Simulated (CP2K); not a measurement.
# SiH2F2 (SMILES F[SiH2]F) at HF/STO-3G

What is the vertical electron affinity of SiH2F2 at HF/STO-3G? 

The results are computed with CP2K 2026.2.

2 further runs of the same task are left out: 2 that didn't finish.

**1. The structure to begin with**

The species is SiH2F2 (5 atoms), meant as a singlet with charge 0. SMILES: `F[SiH2]F`. The shape is that of a PBE0-D4/def2-TZVP optimisation.

Bond lengths: F1–Si2 1.586 Å, Si2–F3 1.586 Å, Si2–H4 1.474 Å, Si2–H5 1.474 Å. Angles: F1–Si2–F3 108.0°, F1–Si2–H4 108.5°, F1–Si2–H5 108.5°, F3–Si2–H4 108.5°, F3–Si2–H5 108.5°, H4–Si2–H5 114.6°.

**2. A single-point energy at HF/STO-3G**

Input file molecule.xyz:

```xyz
5

F     -1.079010     0.538200     0.980720
Si    -0.005220    -0.000540    -0.054090
F      1.247630    -0.520590     0.766910
H     -0.590470    -1.138740    -0.786300
H      0.427070     1.121680    -0.907250
```

Input file mol.inp:

```
&GLOBAL
   PROJECT_NAME mol
   RUN_TYPE ENERGY
   PRINT_LEVEL MEDIUM
&END
&FORCE_EVAL
   METHOD QS
   &DFT
      BASIS_SET_FILE_NAME ./sto_3g.basis
      POTENTIAL_FILE_NAME POTENTIAL
      &QS
         METHOD GAPW
         EPS_DEFAULT 1.0E-10
      &END
      &MGRID
         CUTOFF 280
         REL_CUTOFF 50
         NGRIDS 4
      &END
      &POISSON
         PERIODIC NONE
         POISSON_SOLVER WAVELET
      &END
      &SCF
         SCF_GUESS ATOMIC
         EPS_SCF 1.0E-06
         MAX_SCF 30
         &OT
            MINIMIZER DIIS
            PRECONDITIONER FULL_SINGLE_INVERSE
         &END
         &OUTER_SCF
            EPS_SCF 1.0E-06
            MAX_SCF 8
         &END
      &END
      &XC
         &XC_FUNCTIONAL NONE
         &END
         &HF
            FRACTION 1
            &SCREENING
               EPS_SCHWARZ 1.0E-10
            &END
            &MEMORY
               MAX_MEMORY 1050
            &END
         &END
      &END
      &PRINT
         &MOMENTS
            PERIODIC F
            REFERENCE COM
            MAX_MOMENT 1
         &END
         &MO_CUBES
            NLUMO 5
            NHOMO -1
            WRITE_CUBE F
         &END
         &LOWDIN ON
         &END
         &HIRSHFELD OFF
         &END
      &END
   &END
   &SUBSYS
      &CELL
         ABC 12.3 12.3 12.3
         PERIODIC NONE
      &END
      &TOPOLOGY
         COORD_FILE_NAME molecule.xyz
         COORD_FILE_FORMAT XYZ
         &CENTER_COORDINATES
         &END
      &END
      &KIND F
         BASIS_SET STO-3G
         POTENTIAL ALL
         LEBEDEV_GRID 194
         RADIAL_GRID 100
      &END
      &KIND Si
         BASIS_SET STO-3G
         POTENTIAL ALL
         LEBEDEV_GRID 194
         RADIAL_GRID 100
      &END
      &KIND H
         BASIS_SET STO-3G
         POTENTIAL ALL
         LEBEDEV_GRID 194
         RADIAL_GRID 100
      &END
   &END
&END
```

Started as:

```sh
OMP_NUM_THREADS=1 cp2k.psmp -i mol.inp > mol.out 2>&1
```

Standard output, shortened:

```text
CP2K| version string:                                       CP2K version 2026.2
[...]
 GLOBAL| Method name                                                        CP2K
[...]
 GLOBAL| Run type                                                         ENERGY
[...]
 DFT| Spin restricted Kohn-Sham (RKS) calculation                            RKS
 DFT| Multiplicity                                                             1
[...]
 DFT| Charge                                                                   0
[...]
 QS| Method:                                                                GAPW
[...]
 QS| Density cutoff [a.u.]:                                                140.0
[...]
 QS| Relative density cutoff [a.u.]:                                        25.0
[...]
                             - Atoms:                                          5
[...]
                             - Spherical basis functions:                     21
[...]
 Number of electrons:                                                         34
[...]
     1 OT DIIS     0.80E-01    1.2     1.67395539      -459.8665464356 -4.60E+02
[...]
    14 OT DIIS     0.80E-01    0.6     0.00000082      -482.8694358789 -3.07E-12
  *** SCF run converged in    14 steps ***
[...]
  Overlap energy of the core charge distribution:               0.00000017172876
  Self energy of the core charge distribution:               -337.60813453206271
  Core Hamiltonian energy:                                   -162.70611336082845
  Hartree energy:                                              70.00511901121978
  Exchange-correlation energy:                                  0.00000000000000
  Hartree-Fock Exchange energy:                               -41.89405629413005
[...]
                     Mulliken Population Analysis
 #  Atom  Element  Kind  Atomic population                           Net charge
       1     F        1          9.345081                             -0.345081
       2     Si       2         12.968425                              1.031575
       3     F        1          9.345079                             -0.345079
       4     H        3          1.170708                             -0.170708
       5     H        3          1.170706                             -0.170706
 # Total charge                             34.000000                 -0.000000
[...]
  Dipole moment [Debye]
    X= -0.1210043E+00 Y= -0.1260503E-01 Z= -0.1254052E+01  Total=      1.2599390
[...]
 HOMO - LUMO gap [eV] :   23.361798
 ENERGY| Total FORCE_EVAL ( QS ) energy [hartree]           -482.869435878929835
[...]
```

Run time: 87 s. Hardware: 1 thread of Arm Neoverse V2, shared host; peak memory 0.74 GiB.

**3. The doublet anion at the same level**

molecule.xyz is that of step 2.

Input file gas.inp:

```
&GLOBAL
    PROJECT_NAME gas
    RUN_TYPE ENERGY
    PRINT_LEVEL MEDIUM
&END GLOBAL

&FORCE_EVAL
    METHOD Quickstep
    &DFT
        BASIS_SET_FILE_NAME ./sto_3g.basis
        POTENTIAL_FILE_NAME POTENTIAL
        CHARGE -1
        MULTIPLICITY 2
        UNRESTRICTED_KOHN_SHAM T
        &QS
            METHOD GAPW
            EPS_DEFAULT 1.0E-10
        &END QS
        &MGRID
            CUTOFF 280
            REL_CUTOFF 50
            NGRIDS 4
        &END MGRID
        &POISSON
            PERIODIC NONE
            POISSON_SOLVER WAVELET
        &END POISSON
        &SCF
            SCF_GUESS ATOMIC
            EPS_SCF 1.0E-06
            MAX_SCF 50
            &OT
                MINIMIZER DIIS
                PRECONDITIONER FULL_ALL
            &END OT
            &OUTER_SCF
                EPS_SCF 1.0E-06
                MAX_SCF 8
            &END OUTER_SCF
        &END SCF
        &XC
            &XC_FUNCTIONAL NONE
            &END XC_FUNCTIONAL
            &HF
                FRACTION 1
                &SCREENING
                    EPS_SCHWARZ 1.0E-10
                &END SCREENING
                &MEMORY
                    MAX_MEMORY 1050
                &END MEMORY
            &END HF
        &END XC
        &PRINT
            &MOMENTS
                PERIODIC F
                REFERENCE COM
                MAX_MOMENT 1
            &END MOMENTS
            &MO_CUBES
                NLUMO 3
                NHOMO -1
                WRITE_CUBE F
            &END MO_CUBES
            &LOWDIN ON
            &END LOWDIN
            &HIRSHFELD OFF
            &END HIRSHFELD
        &END PRINT
    &END DFT
    &SUBSYS
        &CELL
            ABC 12.3 12.3 12.3
            PERIODIC NONE
        &END CELL
        &TOPOLOGY
            COORD_FILE_NAME molecule.xyz
            COORD_FILE_FORMAT XYZ
            &CENTER_COORDINATES
            &END CENTER_COORDINATES
        &END TOPOLOGY
        &KIND F
            BASIS_SET STO-3G
            POTENTIAL ALL
            LEBEDEV_GRID 194
            RADIAL_GRID 100
        &END KIND
        &KIND Si
            BASIS_SET STO-3G
            POTENTIAL ALL
            LEBEDEV_GRID 194
            RADIAL_GRID 100
        &END KIND
        &KIND H
            BASIS_SET STO-3G
            POTENTIAL ALL
            LEBEDEV_GRID 194
            RADIAL_GRID 100
        &END KIND
    &END SUBSYS
&END FORCE_EVAL
```

Started as:

```sh
OMP_NUM_THREADS=1 cp2k.psmp gas.inp > gas.out
```

Standard output, shortened:

```text
CP2K| version string:                                       CP2K version 2026.2
[...]
 GLOBAL| Method name                                                        CP2K
[...]
 GLOBAL| Run type                                                         ENERGY
[...]
 DFT| Spin unrestricted (spin-polarized) Kohn-Sham calculation               UKS
 DFT| Multiplicity                                                             2
[...]
 DFT| Charge                                                                  -1
[...]
 QS| Method:                                                                GAPW
[...]
 QS| Density cutoff [a.u.]:                                                140.0
[...]
 QS| Relative density cutoff [a.u.]:                                        25.0
[...]
                             - Atoms:                                          5
[...]
                             - Spherical basis functions:                     21
[...]
 Number of electrons:                                                         18
[...]
     1 OT DIIS     0.15E+00    1.3     0.39524620      -460.8264657888 -4.61E+02
[...]
    21 OT DIIS     0.15E+00    0.8     0.00000075      -482.4050807464 -1.69E-09
  *** SCF run converged in    21 steps ***
[...]
  Overlap energy of the core charge distribution:               0.00000017172876
  Self energy of the core charge distribution:               -337.60813453206271
  Core Hamiltonian energy:                                   -160.80318969255421
  Hartree energy:                                              68.87113705328754
  Exchange-correlation energy:                                  0.00000000000000
  Hartree-Fock Exchange energy:                               -42.49830810322467
[...]
                     Mulliken Population Analysis
 #  Atom  Element  Kind  Atomic population (alpha,beta) Net charge  Spin moment
       1     F        1         4.751737     4.702384    -0.454121     0.049352
       2     Si       2         6.751494     6.540399     0.708107     0.211095
       3     F        1         4.751731     4.702391    -0.454122     0.049340
       4     H        3         0.872535     0.527399    -0.399934     0.345137
       5     H        3         0.872503     0.527427    -0.399930     0.345076
 # Total charge and spin       18.000000    17.000000    -1.000000     1.000000
[...]
 HOMO - LUMO gap [eV] :   23.058410
 ENERGY| Total FORCE_EVAL ( QS ) energy [hartree]           -482.405080746412182
[...]
```

Wall time 61 s (1 thread of Arm Neoverse V2, shared host); peak memory 0.78 GiB.

**4. What came out**

Level: HF/STO-3G.

```
                                         quantity          value
                     singlet SiH2F2: total energy  -482.86944 Eh
                    singlet SiH2F2: dipole moment         1.26 D
                      singlet SiH2F2: HOMO energy      -10.36 eV
                      singlet SiH2F2: LUMO energy       13.00 eV
                    singlet SiH2F2: HOMO–LUMO gap       23.36 eV
                      doublet anion: total energy  -482.40508 Eh
doublet anion: HOMO energy (highest over α and β)       12.26 eV
 doublet anion: LUMO energy (lowest over α and β)       22.59 eV
                              doublet anion: ⟨S²⟩          0.776
vertical electron affinity (to the doublet anion)     -12.636 eV
```

In words: The anion lies 12.64 eV (291 kcal/mol) above the neutral: the electron isn't bound at this level, and such a value depends on the basis. Without diffuse functions anions come out too high. Hartree–Fock misses the correlation that binds many anions. In a minimal basis such a difference can be off by several eV, whatever the method. The HOMO (doublet anion) lies at positive energy, 12.26 eV: the electron is unbound at this level or held by a compact basis; values depend on the basis.
